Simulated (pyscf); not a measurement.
Hydrogen transfer over a high, indirect saddle (not the direct abstraction): HI (SMILES I) + SiH₃• (SMILES [SiH3]) -> I• (SMILES [I]) + SiH₄ (SMILES [SiH4])

Gas phase, doublet surface, charge 0. Bonds broken: I1–H2. Bonds formed: H2–Si3. Optimised with ωB97X-D3(BJ)/def2-SVP in PySCF. MP2 and CC: frozen core, UHF for open shells. ΔMP2 is the change of the MP2 total energy from the triple- to the quadruple-zeta basis.

Transition state (Å):

```xyz
6

I     -0.4396     0.3303     2.7154
H     -0.5443    -0.0238     0.3972
Si    -1.6195    -0.1423    -0.9660
H     -1.3542     0.1099     0.7833
H     -1.1918    -1.5020    -1.4102
H     -0.9718     0.9182    -1.7936
```

One imaginary mode, 2528i cm⁻¹; descent along it reached the two sides named.

| bond | change | reactant side (Å) | saddle | product side |
|---|---|---|---|---|
| I1–H2 | breaks | 1.611 | 2.347 | 4.5 |
| H2–Si3 | forms | 4.0 | 1.740 | 1.489 |

Electronic energies relative to the separated reactants (kcal/mol):

```csv
level,barrier,reaction energy,reverse barrier
ωB97X-D3(BJ)/def2-TZVP,50.6,-18.6,69.2
PBE/def2-TZVP,33.9,-12.2,46.1
r²SCAN/def2-TZVP,39.5,-13.4,52.9
B3LYP-D3(BJ)/def2-TZVP,40.0,-16.8,56.8
PBE0-D3(BJ)/def2-TZVP,40.6,-14.3,54.9
M06-2X/def2-TZVP,46.4,-22.2,68.5
ωB97M-D3(BJ)/def2-TZVP,49.3,-20.0,69.3
HF/def2-TZVP,66.0,-23.6,89.6
MP2/def2-QZVPP,49.7,-14.3,64.0
CCSD/def2-TZVPP,55.8,-17.5,73.3
CCSD(T)/def2-TZVPP,52.0,-16.3,68.3
CCSD(T)/def2-TZVPP + ΔMP2(QZVPP),49.9,-15.8,65.7
```

With CCSD(T)/def2-TZVPP + ΔMP2(QZVPP) energies and thermal terms (ideal gas, 1 atm, RRHO with modes under 100 cm⁻¹ raised to 100, one conformer, R ln 2 for chiral ones without a mode under 150 cm⁻¹), in kcal/mol:

| T (K) | ΔH‡ | ΔG‡ | ΔH | ΔG |
|---|---|---|---|---|
| 298 | 48.6 | 56.1 | -13.5 | -10.4 |
| 600 | 49.1 | 63.5 | -13.6 | -7.1 |
| 900 | 49.6 | 70.6 | -13.3 | -3.9 |
| 1200 | 50.1 | 77.5 | -12.9 | -0.8 |

This saddle turned up in a search for another step; its sides and bond changes are read from the two ends of the descent. The same reactants have a lower exit, to H₃Si–I + H• (barrier +19.2 kcal/mol at ωB97M-D3(BJ)/def2-TZVP, against +49.3 kcal/mol here). In this saddle two H atoms sit close together, like a stretched H₂, between I and Si. The direct abstraction, in which SiH₃• takes the H of HI without involving a second H, has little or no barrier and is the route that matters, so the barriers here say nothing about how fast HI reacts with SiH₃•. The angle at the transferred H is 144°. The CCSD(T) − MP2 part came from the unnamed code, without density fitting, on the same reference. The frozen core leaves the outer d or s,p core shells of the metals and heavy elements correlated in the MP2 and CC values, and def2-TZVPP describes them poorly, which can shift differences by a few kcal/mol. Left out: orbital degeneracy and the spin-orbit lowering of I, which is large for Br, Se, Te and I. Elements past Kr carry the def2 core potentials, without spin-orbit coupling.
